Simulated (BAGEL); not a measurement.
**[N2H5]+ (SMILES N[NH3+]): levels of theory compared**

Wanted: a comparison of 6 runs (HF/3-21G, HF/6-31G*, HF/def2-SVP, B3LYP/6-31G*, B3LYP/pcseg-1, PBE0/def2-SVP) of [N2H5]+. 

Program for the calculation: BAGEL 1.2.2.

8 further runs of the same task are left out: 1 that didn't finish, 7 set aside as unsound or not needed.

## 1. The system as given

[N2H5]+: 7 atoms, total charge +1, spin state singlet. SMILES: `N[NH3+]`. Geometry: relaxed at GFN2-xTB.

Bond lengths: N1–N2 1.428 Å, N1–H3 1.016 Å, N1–H4 1.016 Å, N2–H5 1.036 Å, N2–H6 1.036 Å, N2–H7 1.042 Å. Angles: N1–N2–H5 108.0°, N1–N2–H6 108.0°, N1–N2–H7 116.6°, N2–N1–H3 112.3°, N2–N1–H4 112.3°, H5–N2–H6 106.9°, H5–N2–H7 108.4°, H6–N2–H7 108.4°, H3–N1–H4 109.8°.

## 2. A single-point energy at HF/3-21G (run 1)

hf.json reads:

```json
{ "bagel" : [

{
  "title" : "molecule",
  "basis" : "3-21g",
  "df_basis" : "qzvpp-jkfit",
  "angstrom" : "true",
  "geometry" : [
    { "atom" : "N", "xyz" : [   -0.438190,   -0.751510,    0.037660 ] },
    { "atom" : "N", "xyz" : [    0.122150,    0.559720,   -0.036280 ] },
    { "atom" : "H", "xyz" : [   -0.219510,   -1.215240,    0.914850 ] },
    { "atom" : "H", "xyz" : [   -0.152390,   -1.337080,   -0.741980 ] },
    { "atom" : "H", "xyz" : [   -0.205920,    0.998530,   -0.915880 ] },
    { "atom" : "H", "xyz" : [   -0.267800,    1.119300,    0.743960 ] },
    { "atom" : "H", "xyz" : [    1.161650,    0.626280,   -0.002340 ] }
  ]
},
{
  "title" : "hf",
  "charge" : 1,
  "df" : "false"
},
{
  "title" : "print",
  "file" : "orbitals.molden",
  "orbitals" : "true"
}

]}
```

Run with:

```bash
$ BAGEL_NUM_THREADS=1 BAGEL hf.json > hf.out
```

What it wrote:

```text
* using 1 threads per process

  ===============================================================
  ===============================================================

  *** Geometry ***

  { "atom" : "N", "xyz" : [     -0.828059,     -1.420148,      0.071167 ] },
  { "atom" : "N", "xyz" : [      0.230830,      1.057718,     -0.068559 ] },
  { "atom" : "H", "xyz" : [     -0.414814,     -2.296471,      1.728816 ] },
  { "atom" : "H", "xyz" : [     -0.287975,     -2.526715,     -1.402139 ] },
  { "atom" : "H", "xyz" : [     -0.389132,      1.886948,     -1.730762 ] },
  { "atom" : "H", "xyz" : [     -0.506069,      2.115170,      1.405881 ] },
  { "atom" : "H", "xyz" : [      2.195200,      1.183498,     -0.004422 ] },

  Number of auxiliary basis functions:      244

  Since a DF basis is specified, we compute 2- and 3-index integrals:
    o Being stored without compression. Storage requirement is 0.002 GB

  Number of basis functions:       28
  Number of electrons      :       19

    * METHOD: MOLECULE                             0.04

  *** RHF ***

  === Nuclear Repulsion ===
    47.7391143434

      * DIIS with orbital gradients will be used.

  === RHF iteration (3-21g) ===
      0       -108.39708049          0.05398418           0.01
      1       -110.66467740          0.06583939           0.01
      2       -110.86638695          0.02364775           0.01
[... 10 lines of this table left out ...]
     13       -110.90674313          0.00000001           0.01
    * SCF iteration converged.

    * Permanent dipole moment:
           (   -0.983371,    -0.745201,     0.015006) a.u.

    * METHOD: HF                                   0.17

    * METHOD: PRINT                                0.00

  ===============================================================
```

It took 0.34 s on 1 thread of Arm Neoverse V1, shared host.

## 3. A single-point energy at HF/6-31G(d) (DCB, density fitting with svp-jkfit, spherical functions) (run 2)

input.json reads:

```json
{ "bagel": [

{
  "title": "molecule",
  "basis": "6-31gs.json",
  "df_basis": "svp-jkfit",
  "finite_nucleus": "true",
  "geometry": [
    { "atom": "N", "xyz": [    -0.82805909,    -1.42014808,     0.07116709 ] },
    { "atom": "N", "xyz": [     0.23083005,     1.05771751,    -0.06855926 ] },
    { "atom": "H", "xyz": [    -0.41481378,    -2.29647078,     1.72881595 ] },
    { "atom": "H", "xyz": [    -0.28797536,    -2.52671501,    -1.40213899 ] },
    { "atom": "H", "xyz": [    -0.38913240,     1.88694823,    -1.73076236 ] },
    { "atom": "H", "xyz": [    -0.50606866,     2.11517045,     1.40588065 ] },
    { "atom": "H", "xyz": [     2.19520035,     1.18349768,    -0.00442196 ] }
  ]
},

{ "title": "hf", "charge": 1 },

{ "title": "dhf", "charge": 1, "gaunt": "true", "breit": "true" }

]}
```

The basis set 6-31G* is read from a file made from the Basis Set Exchange's data (not shown).

Run with:

```bash
$ BAGEL_NUM_THREADS=1 BAGEL input.json > input.out
```

What it wrote:

```text
* using 1 threads per process

  ===============================================================
  ===============================================================

  *** Geometry ***

[... 31 lines left out ...]
    * SCF iteration converged.
[... 1 line left out ...]
    * Permanent dipole moment:
[... 6 lines left out ...]
  *** Dirac HF ***

  === Nuclear Repulsion ===
    47.7391143207

      * DIIS with orbital gradients will be used.

  === Dirac RHF iteration (6-31gs.json, RKB) ===
      0       -111.56674763          0.00003359           1.83
      1       -111.56674776          0.00000569           1.89
      2       -111.56674787          0.00000267           1.97
[... 4 lines of this table left out ...]
      7       -111.56674791          0.00000001           1.91
    * SCF iteration converged.

    * Permanent dipole moment: Dirac Hartree-Fock
           (   -0.893321,    -0.741725,     0.018429) a.u.

    * METHOD: DHF                                 17.20

  ===============================================================
```

Wall time 18 s (1 thread of Arm Neoverse V1, shared host); peak memory 0.31 GiB.

Runs 3 to 5 aren't shown in full; the table further down has their settings and results.

## 4. A single-point energy at PBE0/def2-SVP (density fitting with qzvpp-jkfit) (run 6)

dft.json reads:

```json
{ "bagel" : [

{
  "title" : "molecule",
  "basis" : "svp",
  "df_basis" : "qzvpp-jkfit",
  "angstrom" : "true",
  "geometry" : [
    { "atom" : "N", "xyz" : [      -0.438190,      -0.751510,       0.037660 ] },
    { "atom" : "N", "xyz" : [       0.122150,       0.559720,      -0.036280 ] },
    { "atom" : "H", "xyz" : [      -0.219510,      -1.215240,       0.914850 ] },
    { "atom" : "H", "xyz" : [      -0.152390,      -1.337080,      -0.741980 ] },
    { "atom" : "H", "xyz" : [      -0.205920,       0.998530,      -0.915880 ] },
    { "atom" : "H", "xyz" : [      -0.267800,       1.119300,       0.743960 ] },
    { "atom" : "H", "xyz" : [       1.161650,       0.626280,      -0.002340 ] }
  ]
},

{
  "title" : "ks",
  "xc_func" : "pbe0",
  "charge" : 1
},

{
  "title" : "print",
  "file" : "orbitals.molden",
  "orbitals" : "true"
}

]}
```

Run with:

```bash
$ BAGEL_NUM_THREADS=1 BAGEL dft.json > dft.out
```

What it wrote:

```text
* using 1 threads per process

  ===============================================================
  ===============================================================

  *** Geometry ***

[... 20 lines left out ...]
    * Removing 11417 points whose weight is below 1.00e-10
[... 2 lines left out ...]
  === Nuclear Repulsion ===
    47.7391143434

       - DIIS with orbital gradients will be used.

  === KS iteration (pbe0 / svp) ===
      0        -97.76297954          0.16882372           0.14
      1        -98.78575378          0.20336395           0.13
      2       -102.95349684          0.19065905           0.13
[... 12 lines of this table left out ...]
     15       -111.99831329          0.00000000           0.13
    * SCF iteration converged.

    * Permanent dipole moment:
           (   -0.845143,    -0.758766,     0.021620) a.u.

    * METHOD: KS                                   2.43

    * METHOD: PRINT                                0.01

  ===============================================================
```

Wall time 2.6 s (1 thread of Arm Neoverse V1, shared host); peak memory 0.23 GiB.

## 5. All runs side by side

```tsv
run	level	integral approximation	nucleus	energy (Eh)	HOMO energy (eV)	LUMO energy (eV)	HOMO–LUMO gap (eV)	wall time
1	HF/3-21G	none	point	-110.906743	-18.06	-0.51	17.55	0.34 s
2	HF/6-31G* (DCB, density fitting with svp-jkfit, spherical functions)	svp-jkfit	finite	-111.566748	–	–	–	18 s
3	HF/def2-SVP	none	point	-111.443474	-18.33	-2.06	16.27	1.3 s
4	B3LYP/6-31G* (density fitting with qzvpp-jkfit, spherical functions)	qzvpp-jkfit	point	-112.201140	-13.75	-5.32	8.43	1.8 s
5	B3LYP/pcseg-1 (density fitting with qzvpp-jkfit)	qzvpp-jkfit	point	-112.186054	-13.96	-5.89	8.06	2.7 s
6	PBE0/def2-SVP (density fitting with qzvpp-jkfit)	qzvpp-jkfit	point	-111.998313	-14.06	-5.14	8.91	2.6 s
```

## 6. What came out

```
            quantity          value
 run 6: total energy  -111.99831 Eh
  run 6: HOMO energy      -14.06 eV
  run 6: LUMO energy       -5.14 eV
run 6: HOMO–LUMO gap        8.91 eV
```

What this shows: Over runs 1, 3, 4, 5, 6 the HOMO–LUMO gap runs from 8.06 eV (B3LYP/pcseg-1) to 17.55 eV (HF/3-21G). The two ends differ in method and basis. Totals of different functionals can't be ranked against each other. All runs together took 26 s, the longest 18 s.
